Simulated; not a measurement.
**Rock-salt SrTe**

Computed with B3LYP (VWN-RPA form) (PAW).

Numerical settings: plane-wave cutoff 520 eV, 8×8×8 k mesh, finite displacements, scalar-relativistic PAW data made under PBE.

Cell: relaxed at this level.

For rock-salt SrTe, the zone-centre TO phonon frequency is 106 cm⁻¹.

Spin–orbit coupling is not included.

Cost on a shared machine: about 2.5 core-hours (a rough figure).
